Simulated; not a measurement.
The first iterations of a band of CH4 + ClHMg (8 atoms, charge 0, multiplicity 1).

These are results of RKS PBE0-D4/def2-SVP, not measurements.

```json
{
  "movable images": "7",
  "climbing image": "yes",
  "spring": "5.0 eV/Å²",
  "optimiser": "quadratic models (default)",
  "start path": "through a guess of the saddle point",
  "force threshold": "0.05 eV/Å",
  "iteration limit": "60",
  "end points": "relaxed"
}
```

Image 0:

```xyz
8
Properties=species:S:1:pos:R:3
Mg -1.080 -1.042 -0.947
H -0.449 -2.542 -0.490
Cl -2.197 0.673 -1.799
H 0.957 -0.501 0.751
C 0.737 0.572 0.640
H 1.459 1.132 1.249
H -0.274 0.811 1.001
H 0.846 0.897 -0.405
```

Image 8:

```xyz
8
Properties=species:S:1:pos:R:3
Mg -0.775 0.251 -0.630
H -0.526 -2.260 -0.553
Cl -2.410 -0.324 -2.017
H 0.044 -2.094 -0.071
C 0.698 1.000 0.631
H 0.689 2.101 0.683
H 0.574 0.625 1.661
H 1.705 0.700 0.296
```

| iteration | highest image above the first end (eV) | largest band force component (eV/Å) |
| --- | --- | --- |
| 1 | 6.010 | 9.190 |
| 2 | 3.025 | 2.510 |
| 3 | 2.646 | 3.366 |
| 4 | 2.433 | 2.938 |
| 5 | 2.873 | 1.761 |

Task: Does the band converge within its limit, and where does its top end?

Result: The run converged. It ended after 16 iterations with the highest image 2.662 eV above the first end. Neighbouring images differ by up to 1.3 eV, so the band resolves the path poorly. A vibrational analysis at the climbing image gives one clearly imaginary mode, 885i cm⁻¹: a first-order saddle point. The orbitals stay closed-shell, which can raise the energy where a bond breaks towards radicals; this wasn't checked here.

Run time: 2.4 min on 2 threads of Arm Neoverse V2, on a shared host, peak memory 0.14 GiB.
